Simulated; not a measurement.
This script for a ladder of methods at one geometry of AlCl (charge +1) with the Python package of the program (0.2.0) holds a mistake.

`methods.py`:
```python
# -*- coding: utf-8 -*-
"""One geometry of AlCl(+), method by method."""

from pathlib import Path

import dft as az
from ase import Atoms
import numpy as np

atoms = Atoms(["Al", "Cl"], positions=[
    (0.0, 0.0, 0.0),
    (0.0, 0.0, 2.265),
])
geometry = az.Crystal.molecule_from_ase(atoms)

calc = (
    geometry.calculation()
    .basis(gaussian="def2-SVP")
    .charge(1)
    .spin("collinear", total=1)
    .hubbard("Al", "p", u_eff=4.0)
)

print("functional    E (Ha)        dipole (D)   HOMO (eV)  LUMO (eV)")
for name in ["b3lyp", "hse06", "lda", "hf"]:
    report = calc.functional(name).forces().orbitals().run(threads=1, pin="off", runs_dir="runs").report
    lines = Path(report["orbitals_path"]).read_text().splitlines()
    field_of = lambda key: [line.split("=")[1].strip() for line in lines if line.startswith(key)]
    orbitals = [(27.211386 * float(e), s, float(n)) for e, s, n in zip(field_of("Ene="), field_of("Spin="), field_of("Occup="))]
    homo = max(e for e, _, n in orbitals if n > 0.5)
    lumo = min(e for e, _, n in orbitals if n < 0.5)
    dipole = 4.803205 * np.linalg.norm(report["charge_distribution"]["dipole_moment_e_ang"])
    print(f"{name:10s} {report['free_energy_ev'] / 27.211386246:14.6f} {dipole:9.3f} {homo:11.3f} {lumo:10.3f}")
```

```console
$ python methods.py
functional    E (Ha)        dipole (D)   HOMO (eV)  LUMO (eV)
Traceback (most recent call last):
  File "methods.py", line 26, in <module>
    report = calc.functional(name).forces().orbitals().run(threads=1, pin="off", runs_dir="runs").report
             ~~~~~~~~~~~~~~~~~~~~~~~~~~~~~~~~~~~~~~~~~~~~~^^^^^^^^^^^^^^^^^^^^^^^^^^^^^^^^^^^^^^^
  ...
dft.RefusalError: invalid value for `basis.gaussian`: such a run doesn't read hamiltonian.hubbard; remove what it names
$ echo $?
1
```
(Library frames cut from the traceback.)

Find the fault and give the corrected script.

The fault: a Hubbard U isn't read in a Gaussian basis. Mended:

The script, `methods.py`:
```python
# -*- coding: utf-8 -*-
"""One geometry of AlCl(+), method by method."""

from pathlib import Path

import dft as az
from ase import Atoms
import numpy as np

atoms = Atoms(["Al", "Cl"], positions=[
    (0.0, 0.0, 0.0),
    (0.0, 0.0, 2.265),
])
geometry = az.Crystal.molecule_from_ase(atoms)

calc = (
    geometry.calculation()
    .basis(gaussian="def2-SVP")
    .charge(1)
    .spin("collinear", total=1)
)

print("functional    E (Ha)        dipole (D)   HOMO (eV)  LUMO (eV)")
for name in ["b3lyp", "hse06", "lda", "hf"]:
    report = calc.functional(name).forces().orbitals().run(threads=1, pin="off", runs_dir="runs").report
    lines = Path(report["orbitals_path"]).read_text().splitlines()
    field_of = lambda key: [line.split("=")[1].strip() for line in lines if line.startswith(key)]
    orbitals = [(27.211386 * float(e), s, float(n)) for e, s, n in zip(field_of("Ene="), field_of("Spin="), field_of("Occup="))]
    homo = max(e for e, _, n in orbitals if n > 0.5)
    lumo = min(e for e, _, n in orbitals if n < 0.5)
    dipole = 4.803205 * np.linalg.norm(report["charge_distribution"]["dipole_moment_e_ang"])
    print(f"{name:10s} {report['free_energy_ev'] / 27.211386246:14.6f} {dipole:9.3f} {homo:11.3f} {lumo:10.3f}")
```

After the fix:

```console
$ python methods.py
functional    E (Ha)        dipole (D)   HOMO (eV)  LUMO (eV)
b3lyp         -702.143724     6.639     -14.673    -12.020
hse06         -701.830013     6.847     -14.553    -12.053
lda           -699.562057     6.430     -13.782    -12.734
hf            -700.937774     7.659     -17.706     -8.026
```

Reading the output:
- Total energies depend on the basis set; only differences at equal settings carry meaning.
- The geometry is a force-field or estimated start, not a minimum of this method, and the basis set is short of its limit. A lower total doesn't mark the better method: functionals have no common bound, and MP2 and coupled cluster aren't variational.
- The run takes the species as open-shell (spin multiplicity 2), which needn't be its ground state.
- An ion's dipole depends on the origin; the program takes it about the centre of nuclear charge.
- b3lyp holds the VWN-RPA fit, as in Gaussian; the form of ORCA and Turbomole is b3lyp5.
- Levels such as HOMO and LUMO are orbital energies: with these approximate functionals they aren't the ionisation energy and electron affinity, and their gap isn't the fundamental gap.
- hse06 follows the composition of plane-wave codes, whose totals differ by tens of mHa, up to about 0.1 Ha, from the form usual in Gaussian-basis programs (wpbeh).
- The spin state was assumed, and another may lie lower.
- Timing: 3.8 s on 1 thread of Arm Neoverse V1, on a shared host, peak memory 0.17 GiB.
